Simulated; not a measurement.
# Cubic perovskite KNbO₃ (cubic high-temperature phase)

All values below come from BLYP (plane waves, PAW).

Run with plane-wave cutoff 520 eV, 8×8×8 k mesh, Fermi–Dirac smearing 0.01 eV, no spin polarisation, scalar-relativistic PAW data made under PBE.

Cell (measured lattice):

```cif
data_KNbO3
_chemical_formula_sum 'K1 Nb1 O3'
_space_group_name_H-M_alt 'P 1'
_space_group_IT_number 1
_cell_length_a 4.02000
_cell_length_b 4.02000
_cell_length_c 4.02000
_cell_angle_alpha 90.000
_cell_angle_beta 90.000
_cell_angle_gamma 90.000
loop_
_space_group_symop_operation_xyz
  'x, y, z'
loop_
_atom_site_label
_atom_site_type_symbol
_atom_site_fract_x
_atom_site_fract_y
_atom_site_fract_z
_atom_site_occupancy
K1 K 0.00000 0.00000 0.00000 1
Nb1 Nb 0.50000 0.50000 0.50000 1
O1 O 0.50000 0.00000 0.50000 1
O2 O 0.00000 0.50000 0.50000 1
O3 O 0.50000 0.50000 0.00000 1
```

| Property | Value |
|---|---|
| band gap | 1.59 eV |
| smallest direct gap on the k points sampled | 2.24 eV |

Note: held by symmetry at 0 K, a high-temperature phase can be a saddle point; cell and atoms aren't relaxed at this level (pressure 5.4 GPa).

Spin–orbit coupling is not included.
